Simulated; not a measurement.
in.yaml

```yaml
crystal:
  periodic: [false, false, false]
  atoms:
    - {symbol: B, position_ang: [0.000000, 0.000000, 0.000000]}
    - {symbol: S, position_ang: [0.000000, 0.000000, 1.607700]}
basis:
  gaussian: {orbitals: cc-pVTZ}
magnetization: {spin_polarized: true, initial_magnetization: 3}
hamiltonian: {xc: {name: B3LYP}}
```

```sh
$ dft run in.yaml --threads 1 --pin off --events-out ev --progress --plain --max-ram 2393MiB
```

Log:

```
496 factors; their error is unknown
mean field evaluation 1: about -11504.8439 eV, gradient 1.2e1 eV
mean field evaluation 2: about -11504.9220 eV, gradient 1.2e1 eV
mean field evaluation 4: about -11505.9737 eV, gradient 8.7e-1 eV
mean field evaluation 8: about -11505.9843 eV, gradient 7.4e-2 eV
mean field evaluation 16: about -11506.2707 eV, gradient 2.9e0 eV
mean field evaluation 32: about -11506.2444 eV, gradient 5.4e0 eV
mean field -11506.46183248 eV, -422.8546729836 hartree, gradient 2.5e-5 eV, S^2 3.756258; 4 other end points of the search recorded, 0 dependent functions left out
reference -11506.46200825 eV, -422.8546794430 hartree; 12, 9 occupied and 52, 55 virtual orbitals, 496 factors
Total energy: -11506.46200825 eV, -422.8546794430 hartree
```

Ran on 1 thread of Arm Neoverse V2, shared host: 3.4 s wall, 0.2 GiB peak host memory.
